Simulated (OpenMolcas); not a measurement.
# A workflow on BOF (fluoro(oxo)borane), part 2 of 2

OpenMolcas 26.06.

### 5 A single-point energy at SC-NEVPT2(6,6)/STO-3G (run 4)

step4.inp reads:

```
* BFO NEVPT2
>>> EXPORT MOLCAS_PRINT=2

&GATEWAY
  BasLib=$CurrDir
  Coord
  3
  angstrom
  O        1.750843      -1.006381       0.854659
  B        0.788043      -0.452881       0.384659
  F       -1.003400       0.576800      -0.489800
  Basis=STO-3G
  Group=NoSym

&SEWARD

&RASSCF
  FileOrb=$CurrDir/step2.RasOrb
  Spin=1
  Nactel=6 0 0
  Inactive=8
  Ras2=6
  OrbListing=Nothing

&CASPT2
  SC-NEVPT2
  Frozen=3
```

The basis set STO-3G is read from a file made from the Basis Set Exchange's data (not shown).

Run with:

```console
$ export MOLCAS_MEM=1860
$ pymolcas step4.inp > step4.log
```

What it wrote, shortened:

```text
--- Start Module: gateway ---
[...]
--- Stop Module: gateway /rc=_RC_ALL_IS_WELL_ ---
[...]
      Basis functions           15
[...]
--- Start Module: rasscf ---
[...]
      Number of active orbitals                  6
[...]
      Spin quantum number                      0.0
[...]
      Active orbitals                            6
[...]
      Number of CSFs                           175
[...]
      Number of root(s) required                 1
[...]
      Convergence after  4 iterations
[...]
      printout of CI-coefficients larger than  0.05 for root  1
      energy=    -196.271962
      conf/sym  111111     Coeff  Weight
             1  222000  -0.84734 0.71799
            11  220200   0.44307 0.19631
            18  2udud0   0.09240 0.00854
            26  u2du0d  -0.09240 0.00854
            31  202020   0.11227 0.01260
            39  ud20ud  -0.09696 0.00940
[...]
      Natural orbitals and occupation numbers for root  1
      sym 1:   1.923285   1.923285   1.557276   0.442564   0.076795   0.076795
      ************************************************************************************************************************
      *                                                    Final results                                                     *
[...]
::    RASSCF root number  1 Total energy:   -196.27196179
[...]
      Total electronic charge=   22.000000
      Total            charge=   -0.000000
[...]
      Dipole Moment (debye):
      Origin of the operator (angstrom)=    0.3830   -0.2201    0.1869
                   X= -7.7907E-01               Y=  4.4790E-01               Z= -3.8031E-01           Total=  9.7581E-01
      Quadrupole Moment (debye*angstrom):
[...]
--- Stop Module: rasscf /rc=_RC_ALL_IS_WELL_ ---
--- Start Module: caspt2 ---
[...]
 ###    WARNING: User changed nr of frozen orbitals.                         ###
 ###############################################################################
[...]
      E2 (Variational):          -0.0344813557
[...]
      E2 (Variational):          -0.0341861732
      Total energy:            -196.3061479626
[...]
      Reference weight:           0.98628
[...]
::    SC-NEVPT2 Root  1     Total energy:   -196.30614796
[...]
--- Stop Module: caspt2 /rc=_RC_ALL_IS_WELL_ ---
[...]
```

Wall time 1.9 s (1 thread of Arm Neoverse V1, shared host); peak memory 0.37 GiB.

### 6 What came out

What follows sums up all 2 parts.

| quantity | value |
| --- | --- |
| run 1, UHF/STO-3G: total energy | -196.16950 Eh |
| run 1, UHF/STO-3G: dipole moment | 1.57 D |
| run 1, UHF/STO-3G: HOMO energy | -10.64 eV |
| run 1, UHF/STO-3G: LUMO energy | 6.02 eV |
| run 1, UHF/STO-3G: HOMO–LUMO gap | 16.66 eV |
| run 1, UHF/STO-3G: ⟨S²⟩ | 1.075 |
| run 2, CASSCF(6,6)/STO-3G: total energy | -196.27196 Eh |
| run 2, CASSCF(6,6)/STO-3G: dipole moment (CASSCF density) | 0.98 D |
| run 4, SC-NEVPT2(6,6)/STO-3G: total energy | -196.30615 Eh |
| run 4, SC-NEVPT2(6,6)/STO-3G: dipole moment (CASSCF density) | 0.98 D |
| run 3, CASPT2(6,6)/STO-3G | no result (crashed) |

⟨S²⟩ (run 1, UHF/STO-3G) is 1.07 where a pure singlet has 0.00: the reference is spin-contaminated. Mulliken charges (run 4, SC-NEVPT2(6,6)/STO-3G) of the CASSCF density run from -0.20 on O1 to +0.20 on B2. 1 of the 4 runs did not end normally.
